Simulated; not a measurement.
# Structure relaxation of TaMo3

The calculation used an electronic-structure code, DFT PBE, scalar-relativistic, plane waves, PAW. Cutoff 420 eV, Γ-centred k mesh, Gaussian smearing, no spin polarisation in the final step.

TaMo3 was placed on the A15 structure type (Pm-3n, No. 223), with Ta in place of Si, Mo in place of Cr, at a guessed volume.

```
CELL_PARAMETERS angstrom
5.01520 0.00000 0.00000
0.00000 5.01520 0.00000
0.00000 0.00000 5.01520
ATOMIC_POSITIONS crystal
Ta 0.00000 0.00000 0.00000
Ta 0.50000 0.50000 0.50000
Mo 0.00000 0.50000 0.25000
Mo 0.00000 0.50000 0.75000
Mo 0.25000 0.00000 0.50000
Mo 0.75000 0.00000 0.50000
Mo 0.50000 0.75000 0.00000
Mo 0.50000 0.25000 0.00000
```

Cell and atoms relax at zero pressure; the relaxation can't lower the symmetry of the start. After a coarse first stage the cell is made exact in the group found at 0.06 Å.

Energies over the elements count from the elements' standard structures at the same level, with no empirical corrections.

**Question.** What does it relax into?

**Answer.** It keeps Pm-3n (No. 223). The result has the A15 structure. Conventional cell: a = 5.109 Å. Ta has 12 Mo at 2.86 Å; around Mo lie 2 Mo at 2.55 Å, 4 Ta at 2.86 Å and 8 Mo at 3.13 Å.

```cif
data_structure
_symmetry_space_group_name_H-M 'Pm-3n'
_symmetry_Int_Tables_number 223
_cell_length_a 5.1089
_cell_length_b 5.1089
_cell_length_c 5.1089
_cell_angle_alpha 90.000
_cell_angle_beta 90.000
_cell_angle_gamma 90.000
_cell_volume 133.34
loop_
_atom_site_label
_atom_site_type_symbol
_atom_site_symmetry_multiplicity
_atom_site_Wyckoff_symbol
_atom_site_fract_x
_atom_site_fract_y
_atom_site_fract_z
_atom_site_occupancy
Ta1 Ta 2 a 0.00000 0.00000 0.00000 1
Mo1 Mo 6 c 0.00000 0.50000 0.25000 1
```

**Question.** What are its volume, energy, density and gap?

**Answer.** The volume per atom is 16.67 Å³, the density is 11.68 g/cm³ and the energy over the elements is 0.07 eV/atom. The gap on the 8×8×8 mesh is 0 eV (a metal).

The final run used a 8×8×8 mesh on its 8-atom cell and 0.10 eV smearing. The k mesh leaves about 4 meV/atom of noise in metals. Spin–orbit coupling is left out. A structure relaxed within its symmetry needn't be a true minimum.

Cost: 3 runs of about 1.8 core-minutes in all, on Arm Neoverse V2 (shared hosts).